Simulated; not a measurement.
**What each rung costs, and what it gives**

The pair of C2H2 (SMILES C#C, atoms 1–4) and Cl2 (SMILES ClCl, atoms 5–6), both closed shells, in one local arrangement (a lower one may exist), relaxed at PBE0-D4/def2-TZVP:

C1  (0.015, 0.087, -0.907)
C2  (-0.306, 0.341, -2.032)
H3  (0.299, -0.138, 0.095)
H4  (-0.590, 0.566, -3.033)
Cl5  (-0.607, -0.073, 3.161)
Cl6  (1.189, -0.783, 2.717)
(Å)

Interaction energies are counterpoise-corrected; the time is that of the whole pair.

Basis: as named in each row; cores frozen in the correlated methods. B3LYP uses VWN-RPA correlation. Extrapolation: Hartree–Fock as exp(−7.88 √X), correlation as X^−2.97.

Times are rough, for one single point on 4 threads of a shared host (Intel Xeon Platinum 8375C).

The estimate by CCSD(T) at an estimated basis limit (MP2 extrapolated from triple and quadruple zeta, plus CCSD(T) − MP2 in triple zeta) is -0.84 kcal/mol.

```json
{"method": "HF", "basis": "STO-3G", "time (s)": "under 1", "interaction energy (kcal/mol)": "0.57", "method less estimate": "1.42"}
{"method": "PBE-D4", "basis": "STO-3G", "time (s)": "under 1", "interaction energy (kcal/mol)": "-0.64", "method less estimate": "0.21"}
{"method": "SPW92", "basis": "def2-SVP", "time (s)": "under 1", "interaction energy (kcal/mol)": "-1.53", "method less estimate": "-0.68"}
{"method": "B3LYP-D4", "basis": "6-31G", "time (s)": "under 1", "interaction energy (kcal/mol)": "-0.49", "method less estimate": "0.35"}
{"method": "PBE-D4", "basis": "def2-SVP", "time (s)": "under 1", "interaction energy (kcal/mol)": "-1.18", "method less estimate": "-0.34"}
{"method": "PBE0-D4", "basis": "def2-SVP", "time (s)": "under 1", "interaction energy (kcal/mol)": "-1.08", "method less estimate": "-0.23"}
{"method": "CCSD(T)", "basis": "def2-SVP", "time (s)": "2", "interaction energy (kcal/mol)": "-0.26", "method less estimate": "0.58"}
{"method": "PBE-D4", "basis": "def2-TZVPPD", "time (s)": "2", "interaction energy (kcal/mol)": "-1.01", "method less estimate": "-0.17"}
{"method": "revPBE-D4", "basis": "def2-TZVPPD", "time (s)": "2", "interaction energy (kcal/mol)": "-0.80", "method less estimate": "0.05"}
{"method": "BLYP-D4", "basis": "def2-TZVPPD", "time (s)": "2", "interaction energy (kcal/mol)": "-0.72", "method less estimate": "0.13"}
{"method": "wB97M-V", "basis": "def2-SVP", "time (s)": "2", "interaction energy (kcal/mol)": "-0.94", "method less estimate": "-0.10"}
{"method": "r2SCAN-D4", "basis": "def2-TZVPPD", "time (s)": "3", "interaction energy (kcal/mol)": "-0.67", "method less estimate": "0.18"}
{"method": "HSE06-D4", "basis": "def2-TZVPPD", "time (s)": "3", "interaction energy (kcal/mol)": "-0.90", "method less estimate": "-0.06"}
{"method": "PBE0-D4", "basis": "def2-TZVPPD", "time (s)": "3", "interaction energy (kcal/mol)": "-0.89", "method less estimate": "-0.05"}
{"method": "B3LYP-D4", "basis": "def2-TZVPPD", "time (s)": "3", "interaction energy (kcal/mol)": "-0.80", "method less estimate": "0.05"}
{"method": "B97M-V", "basis": "def2-TZVPPD", "time (s)": "5", "interaction energy (kcal/mol)": "-0.79", "method less estimate": "0.05"}
{"method": "wB97X-V", "basis": "def2-TZVPPD", "time (s)": "6", "interaction energy (kcal/mol)": "-0.74", "method less estimate": "0.10"}
{"method": "B2PLYP", "basis": "def2-TZVPPD", "time (s)": "6", "interaction energy (kcal/mol)": "-0.25", "method less estimate": "0.59"}
{"method": "wB97M-V", "basis": "def2-TZVPPD", "time (s)": "6", "interaction energy (kcal/mol)": "-0.71", "method less estimate": "0.13"}
{"method": "MP2", "basis": "def2-QZVPPD", "time (s)": "15", "interaction energy (kcal/mol)": "-0.92", "method less estimate": "-0.08"}
{"method": "CCSD(T)", "basis": "def2-TZVPPD", "time (s)": "44", "interaction energy (kcal/mol)": "-0.65", "method less estimate": "0.19"}
```

The T1 diagnostic stays at or below 0.014.
